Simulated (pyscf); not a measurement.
Single points on ωB97X-D3(BJ)/def2-SVP structures (PySCF, gas phase).

**Question.** Estimate by transition-state theory the rate constant of `[ClH]` + `[NH2][Nb]([Cl])([Cl])([Cl])[Cl]` → `[Cl][Nb]([Cl])([Cl])([Cl])[Cl]` + `[NH3]` (singlet surface; Cl–H, N–Nb broken, Cl–Nb, H–N formed) at 600 K, with ωB97M-D3(BJ)/def2-TZVP energies (ideal gas, 1 atm, RRHO with modes under 100 cm⁻¹ raised to 100, one conformer, R ln 2 for chiral ones without a mode under 150 cm⁻¹; no tunnelling).

**Answer.** The electronic barrier is 4.4 kcal/mol and the thermal terms add +20.9, so ΔG‡ = 25.4 kcal/mol. With k_BT/h = 1.25e+13 s⁻¹ and RT = 1.192 kcal/mol, and a volume of 8.18e-20 cm³ per molecule at 1 atm, k = 5.9e-16 cm³ molecule⁻¹ s⁻¹. Wigner's tunnelling factor for 363i cm⁻¹ would be 1.03. A shift of 1 kcal/mol in the barrier changes k by a factor 2.3. On the reactant side the descent ends in an adduct with a Cl–Nb contact, 1.9 kcal/mol under the separated species and 3.0 kcal/mol under the saddle at ωB97X-D3(BJ)/def2-TZVP. On the product side the descent ends in an adduct with a N–Nb contact, 31.2 kcal/mol under the separated species and 38.8 kcal/mol under the saddle at ωB97X-D3(BJ)/def2-TZVP. What is counted as formed (Cl–Nb) is already present as a longer contact in the reactant adduct; forming that adduct is a step of its own. What is counted as broken (N–Nb) persists as a longer contact in the product adduct; parting that adduct is a step of its own. At ωB97X-D3(BJ)/def2-TZVP the barrier from the zero used here is 1.1 kcal/mol. One saddle was located; it need not be the lowest between these sides. Elements past Kr carry the def2 core potentials, without spin-orbit coupling.
